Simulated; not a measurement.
The molecule PH, multiplicity 3 (the spin of the measured ground state).

```json
[
 {"level": "SVWN5/def2-TZVPP", "bond energy D_e (eV)": "3.631"},
 {"level": "PBE/def2-TZVPP", "bond energy D_e (eV)": "3.251"},
 {"level": "r2SCAN/def2-TZVPP", "bond energy D_e (eV)": "3.267"},
 {"level": "B97M-V/def2-TZVPP", "bond energy D_e (eV)": "3.377"},
 {"level": "B3LYP/def2-TZVPP", "bond energy D_e (eV)": "3.343"},
 {"level": "PBE0/def2-TZVPP", "bond energy D_e (eV)": "3.212"},
 {"level": "BHLYP/def2-TZVPP", "bond energy D_e (eV)": "3.273"},
 {"level": "CAM-B3LYP/def2-TZVPP", "bond energy D_e (eV)": "3.328"},
 {"level": "wB97X-V/def2-TZVPP", "bond energy D_e (eV)": "3.331"},
 {"level": "wB97M-V/def2-TZVPP", "bond energy D_e (eV)": "3.278"},
 {"level": "B2PLYP/def2-TZVPP", "bond energy D_e (eV)": "3.216"},
 {"level": "CCSD/def2-TZVPP", "bond energy D_e (eV)": "3.048"},
 {"level": "CCSD/def2-QZVPP", "bond energy D_e (eV)": "3.119"},
 {"level": "CCSD(T)/def2-TZVPP", "bond energy D_e (eV)": "3.066"},
 {"level": "CCSD(T)/def2-QZVPP", "bond energy D_e (eV)": "3.137"}
]
```

The rows run from 3.048 (CCSD/def2-TZVPP) to 3.631 eV (SVWN5/def2-TZVPP). From def2-TZVPP to def2-QZVPP CCSD(T) changes by 0.071. The 11 functionals in def2-TZVPP without D3 or D4 span 0.419, from PBE0 to SVWN5.

D_e counts from the fitted minimum to each atom's lowest state at the same level, without counterpoise.

Frozen-core correlation.

Codes used: unnamed code (Gaussian basis) for Hartree–Fock, density functionals and correlated methods. Each number belongs to the level named beside it.

The program is an electronic-structure code.
